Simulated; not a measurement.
# CCSD/cc-pVTZ run of SiH4O (silanol)

What is the vertical singlet–triplet gap of SiH4O (silanol) at CCSD/cc-pVTZ? 

The calculation is run with an electronic-structure code.

47 further runs of the same task are left out: 47 set aside as unsound or not needed.

## Step 1: The structure to begin with

The species is SiH4O (6 atoms), meant as a singlet with charge 0. SMILES: `O[SiH3]`. The coordinates come from a PBE0-D4/def2-TZVP relaxation.

Bond lengths: O1–Si2 1.648 Å, O1–H3 0.957 Å, Si2–H4 1.489 Å, Si2–H5 1.481 Å, Si2–H6 1.489 Å. Angles: O1–Si2–H4 111.7°, O1–Si2–H5 105.9°, O1–Si2–H6 111.7°, Si2–O1–H3 117.9°, H4–Si2–H5 109.9°, H4–Si2–H6 107.9°, H5–Si2–H6 109.9°.

## Step 2: The energy at CCSD/cc-pVTZ

The input, run.yaml:

```yaml
crystal:
  periodic: [false, false, false]
  atoms:
    - {symbol: O, position_ang: [0.636700, -1.030300, 0.419000]}
    - {symbol: Si, position_ang: [-0.035700, 0.346500, -0.187000]}
    - {symbol: H, position_ang: [0.069100, -1.629200, 0.904700]}
    - {symbol: H, position_ang: [-1.128300, 0.045700, -1.152800]}
    - {symbol: H, position_ang: [1.060500, 1.064900, -0.875600]}
    - {symbol: H, position_ang: [-0.602300, 1.202400, 0.891700]}
basis:
  gaussian: {orbitals: cc-pVTZ}
correlation: {method: ccsd, frozen_orbitals: {H: 0, O: 1, Si: 5}}
accuracy: high
scf: {omitted_lower_state_checks: [cluster_reference, increment]}
```

Command:

```console
$ dft run run.yaml --threads 1 --pin off --max-ram 3480MiB --events-out events.jsonl --progress --plain --runs-dir runs
```

The program printed:

```text
Warning: RAYON_NUM_THREADS=1 ignored (pool sized by the plan → 1); use --threads N
Functional definition: HF
  name "HF"
  exchange = exact_x
  correlation = 0
these checks for a lower state are left out or cut short: cluster_reference, increment
2072 factors; integrals over basis functions are off by at most 3.5e-9 eV
mean field evaluation 1: about -9962.7546 eV, gradient 3.4e1 eV
mean field evaluation 2: about -9962.7644 eV, gradient 3.4e1 eV
mean field evaluation 4: about -9964.9668 eV, gradient 2.3e0 eV
mean field evaluation 8: about -9964.9885 eV, gradient 7.6e-2 eV
mean field -9964.98853294 eV, -366.2065740736 hartree, gradient 2.0e-8 eV, S^2 0.000000; 0 other end points of the search recorded, 0 dependent functions left out
6 core orbitals not correlated: weight in the atoms' cores, before any rotation towards them, 1.000 or more for the frozen orbitals, at most 0.000 for the correlated occupied ones
reference -9964.98853294 eV, -366.2065740736 hartree; 7, 7 occupied and 107, 107 virtual orbitals, 2072 factors
second order -10.24926857 eV of doubles, -0.00000000 eV of singles
cycle   1  -10.57868729 eV  change   -3.3e-1 eV  update   6.8e-2
cycle   2  -10.86438795 eV  change   -2.9e-1 eV  update   2.0e-2
cycle   3  -10.91808256 eV  change   -5.4e-2 eV  update   9.4e-3
cycle   4  -10.91128541 eV  change    6.8e-3 eV  update   1.9e-3
cycle   5  -10.91168171 eV  change   -4.0e-4 eV  update   8.0e-4
cycle   6  -10.91178903 eV  change   -1.1e-4 eV  update   2.0e-4
cycle   7  -10.91168111 eV  change    1.1e-4 eV  update   6.9e-5
cycle   8  -10.91168178 eV  change   -6.7e-7 eV  update   2.4e-5
cycle   9  -10.91168645 eV  change   -4.7e-6 eV  update   8.2e-6
cycle  10  -10.91168264 eV  change    3.8e-6 eV  update   3.0e-6
cycle  11  -10.91168469 eV  change   -2.0e-6 eV  update   1.0e-6
cycle  12  -10.91168519 eV  change   -5.0e-7 eV  update   2.8e-7
cycle  13  -10.91168558 eV  change   -3.9e-7 eV  update   9.5e-8
cycle  14  -10.91168565 eV  change   -7.0e-8 eV  update   3.7e-8
cycle  15  -10.91168567 eV  change   -1.7e-8 eV  update   2.2e-8
cycle  16  -10.91168574 eV  change   -7.4e-8 eV  update   9.8e-8
cycle  17  -10.91168577 eV  change   -3.4e-8 eV  update   2.3e-8
cycle  18  -10.91168577 eV  change    2.3e-9 eV  update   6.7e-9
cycle  19  -10.91168577 eV  change  -1.1e-10 eV  update   2.2e-9
cycle  20  -10.91168577 eV  change   3.8e-10 eV  update  6.1e-10
Total energy: -9975.90021871 eV, -366.6075711295 hartree
Checks for a lower state left out: cluster_reference, increment
```

It took 23 s on 1 thread of Arm Neoverse V1, shared host; peak memory 1.2 GiB.

## Step 3: The triplet at the same level

The input, job.yaml:

```yaml
crystal:
  periodic: [false, false, false]
  atoms:
    - symbol: O
      position_ang: [0.636700, -1.030300, 0.419000]
    - symbol: Si
      position_ang: [-0.035700, 0.346500, -0.187000]
    - symbol: H
      position_ang: [0.069100, -1.629200, 0.904700]
    - symbol: H
      position_ang: [-1.128300, 0.045700, -1.152800]
    - symbol: H
      position_ang: [1.060500, 1.064900, -0.875600]
    - symbol: H
      position_ang: [-0.602300, 1.202400, 0.891700]
basis:
  gaussian:
    orbitals: cc-pVTZ
magnetization:
  spin_polarized: true
  initial_magnetization: 2
correlation:
  method: ccsd
  frozen_orbitals: {H: 0, O: 1, Si: 5}
accuracy: high
scf:
  omitted_lower_state_checks: [cluster_reference, increment]
```

Command:

```console
$ dft run job.yaml --threads 1 --pin off --max-ram 3480MiB --events-out events.jsonl --progress --plain --runs-dir runs
```

The program printed:

```text
Warning: RAYON_NUM_THREADS=1 ignored (pool sized by the plan → 1); use --threads N
[... 4 set-up lines as earlier in the session ...]
these checks for a lower state are left out or cut short: cluster_reference, increment
2072 factors; integrals over basis functions are off by at most 3.5e-9 eV
mean field evaluation 1: about -9953.9757 eV, gradient 2.3e1 eV
mean field evaluation 2: about -9953.9880 eV, gradient 2.3e1 eV
mean field evaluation 4: about -9956.8868 eV, gradient 3.1e0 eV
mean field evaluation 8: about -9957.0752 eV, gradient 1.7e0 eV
mean field evaluation 16: about -9958.0691 eV, gradient 1.6e-2 eV
mean field evaluation 32: about -9956.6338 eV, gradient 4.2e-1 eV
mean field evaluation 64: about -9956.8668 eV, gradient 6.5e-1 eV
mean field evaluation 96: about -9956.9559 eV, gradient 1.1e0 eV
mean field evaluation 128: about -9956.9578 eV, gradient 6.4e-1 eV
mean field -9958.06908684 eV, -365.9522891197 hartree, gradient 2.0e-8 eV, S^2 2.009524; 6 other end points of the search recorded, 0 dependent functions left out
6 core orbitals not correlated: weight in the atoms' cores, before any rotation towards them, 1.000 or more for the frozen orbitals, at most 0.000 for the correlated occupied ones
reference -9958.06908684 eV, -365.9522891197 hartree; 8, 6 occupied and 106, 108 virtual orbitals, 2072 factors
second order -9.10154645 eV of doubles, -0.00000000 eV of singles
cycle   1  -9.75196764 eV  change   -6.5e-1 eV  update   9.3e-2
cycle   2  -10.12040293 eV  change   -3.7e-1 eV  update   4.4e-2
cycle   3  -10.19977014 eV  change   -7.9e-2 eV  update   4.0e-2
cycle   4  -10.25474381 eV  change   -5.5e-2 eV  update   3.0e-2
cycle   5  -10.27870250 eV  change   -2.4e-2 eV  update   1.7e-2
cycle   6  -10.31348349 eV  change   -3.5e-2 eV  update   1.0e-2
cycle   7  -10.32255991 eV  change   -9.1e-3 eV  update   5.2e-3
cycle   8  -10.32958638 eV  change   -7.0e-3 eV  update   2.4e-3
cycle   9  -10.33070625 eV  change   -1.1e-3 eV  update   9.8e-4
cycle  10  -10.33110863 eV  change   -4.0e-4 eV  update   3.7e-4
cycle  11  -10.33140466 eV  change   -3.0e-4 eV  update   1.5e-4
cycle  12  -10.33137530 eV  change    2.9e-5 eV  update   6.9e-5
cycle  13  -10.33138136 eV  change   -6.1e-6 eV  update   3.6e-5
cycle  14  -10.33135951 eV  change    2.2e-5 eV  update   1.9e-5
cycle  15  -10.33135422 eV  change    5.3e-6 eV  update   9.4e-6
cycle  16  -10.33135440 eV  change   -1.7e-7 eV  update   4.8e-6
cycle  17  -10.33135494 eV  change   -5.4e-7 eV  update   2.4e-6
cycle  18  -10.33135343 eV  change    1.5e-6 eV  update   1.2e-6
cycle  19  -10.33135039 eV  change    3.0e-6 eV  update   8.3e-7
cycle  20  -10.33134901 eV  change    1.4e-6 eV  update   5.0e-7
cycle  21  -10.33134826 eV  change    7.5e-7 eV  update   3.4e-7
cycle  22  -10.33134805 eV  change    2.1e-7 eV  update   2.8e-7
cycle  23  -10.33134789 eV  change    1.6e-7 eV  update   2.4e-7
cycle  24  -10.33134791 eV  change   -1.3e-8 eV  update   2.0e-7
cycle  25  -10.33134792 eV  change   -1.5e-8 eV  update   1.6e-7
cycle  26  -10.33134803 eV  change   -1.1e-7 eV  update   1.2e-7
cycle  27  -10.33134811 eV  change   -8.1e-8 eV  update   7.9e-8
cycle  28  -10.33134814 eV  change   -2.4e-8 eV  update   5.1e-8
cycle  29  -10.33134804 eV  change    9.7e-8 eV  update   9.7e-8
cycle  30  -10.33134812 eV  change   -7.9e-8 eV  update   3.8e-8
cycle  31  -10.33134816 eV  change   -3.5e-8 eV  update   2.3e-8
cycle  32  -10.33134819 eV  change   -3.8e-8 eV  update   1.3e-8
cycle  33  -10.33134821 eV  change   -1.5e-8 eV  update   7.0e-9
cycle  34  -10.33134821 eV  change   -4.9e-9 eV  update   3.2e-9
cycle  35  -10.33134821 eV  change  -3.7e-10 eV  update   1.5e-9
Total energy: -9968.40043505 eV, -366.3319591638 hartree
Checks for a lower state left out: cluster_reference, increment
```

Wall time 2.2 min (1 thread of Arm Neoverse V1, shared host); peak memory 2.4 GiB.

## Step 4: Summary of results

Level: CCSD/cc-pVTZ, 6 core orbitals frozen.

| quantity | value |
| --- | --- |
| singlet: total energy | -366.60757 Eh |
| singlet: correlation energy (6 core orbitals frozen) | -401.0 mEh |
| singlet: T1 diagnostic | 0.010 |
| triplet: total energy | -366.33196 Eh |
| triplet: correlation energy (6 core orbitals frozen) | -379.7 mEh |
| triplet: ⟨S²⟩ of the reference determinant | 2.010 |
| triplet: T1 diagnostic | 0.069 |
| vertical energy of the triplet above the singlet | 7.500 eV |

At this shape the triplet lies 7.50 eV (724 kJ/mol) above the singlet. The T1 diagnostic (triplet) of 0.069 is above the customary mark for such species, so a single reference may not serve.
